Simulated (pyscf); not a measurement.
•HN–SiH₂–F → [HN=SiH]• + hydrogen fluoride (HF) (1,1-elimination; doublet surface; H–Si, F–Si broken, F–H formed). Optimised with ωB97X-D3(BJ)/def2-SVP in PySCF. MP2 and CC: frozen core, UHF for open shells. ΔMP2 is the change of the MP2 total energy from the triple- to the quadruple-zeta basis. Energies in eV from the reactant's lowest minimum found.

```csv
level,barrier,reaction energy
PBE/def2-TZVP,2.55,+2.15
PBE0-D3(BJ)/def2-TZVP,3.06,+2.48
HF/def2-TZVP,4.69,+3.34
MP2/def2-QZVPP,3.40,+2.52
CCSD/def2-TZVPP,3.53,+2.52
CCSD(T)/def2-TZVPP,3.30,+2.37
CCSD(T)/def2-TZVPP + ΔMP2(QZVPP),3.27,+2.37
```

On the product side the descent ends in a complex, 0.35 eV under the separated species and 0.99 eV under the saddle at ωB97X-D3(BJ)/def2-TZVP. The same reactants have a lower exit, to HN=SiH–F + H• (no saddle counted: cutting one bond, which may have a small barrier of its own, costs +2.13 eV at ωB97M-D3(BJ), against +3.23 eV here). •HN–SiH₂–F lies 0.77 eV over its isomer H₂N–SiH•–F (electronic energy, ωB97M-D3(BJ)). This is the saddle that the search found; another between the same sides may lie lower. The CCSD(T) − MP2 part came from the unnamed code, without density fitting, on the same reference. An open-shell T1 diagnostic exceeds 0.045. A UHF reference is spin-contaminated (<S²> up to 0.90).
